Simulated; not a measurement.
The pair A = CH4 (SMILES C) (first 5 atoms), B = CH4 (SMILES C); geometry from B3LYP-D3(BJ)/def2-TZVP.
(charge 0, multiplicity 1):
```xyz
10

C      0.04221    -0.11212     0.06519
H     -0.06439    -1.09326     0.52546
H      0.07892    -0.21941    -1.01808
H     -0.80742     0.51079     0.34105
H      0.96165     0.35403     0.41628
C     -0.04220     0.11209     3.73483
H     -0.25845     1.07550     3.27558
H     -0.79345    -0.61284     3.42489
H      0.94192    -0.22788     3.41568
H     -0.05874     0.21302     4.81919
```

Correlated levels freeze the cores. MP2 and its Hartree–Fock in aug-cc-pVQZ, aug-cc-pVTZ are density fitted.

Run with an electronic-structure code (Gaussian basis) for Hartree–Fock, density functionals and correlated methods. Values without a source in brackets are computed.

The counterpoise-corrected interaction energy is E(AB) − E(A in the pair's basis) − E(B in the pair's basis). Total energies (hartree):

| level | AB | A in the pair's basis | B in the pair's basis |
|---|---|---|---|
| HF/aug-cc-pVTZ | -80.4264826 | -40.2135885 | -40.2135887 |
| MP2/aug-cc-pVTZ | -80.8298179 | -40.4145504 | -40.4145505 |
| HF/aug-cc-pVQZ | -80.4317323 | -40.2162145 | -40.2162148 |
| MP2/aug-cc-pVQZ | -80.8554419 | -40.4273469 | -40.4273471 |
| CCSD(T)/aug-cc-pVTZ | -80.8828528 | -40.4410346 | -40.4410346 |

Q: Work out the counterpoise-corrected interaction energy at the basis-set limit: extrapolate the MP2 correlation part as X⁻³, take Hartree–Fock from the larger set, and add the CCSD(T) − MP2 difference of aug-cc-pVTZ.

A: 
1. Differences (1 hartree = 627.509 kcal/mol): HF/aug-cc-pVTZ 0.436; MP2/aug-cc-pVTZ -0.450; HF/aug-cc-pVQZ 0.437; MP2/aug-cc-pVQZ -0.469; CCSD(T)/aug-cc-pVTZ -0.492.
2. Correlation parts, MP2 less HF: -0.886 in aug-cc-pVTZ (X = 3), -0.907 in aug-cc-pVQZ (X = 4).
3. Limit (4³·(-0.907) − 3³·(-0.886))/(4³ − 3³) = -0.922; with HF/aug-cc-pVQZ it gives -0.485.
4. CCSD(T) less MP2 in aug-cc-pVTZ: -0.042.
Result: -0.53 kcal/mol, against -0.45 at MP2/aug-cc-pVTZ. It is an estimate of this method's limit, not of the exact value.

The program is a first-principles code.
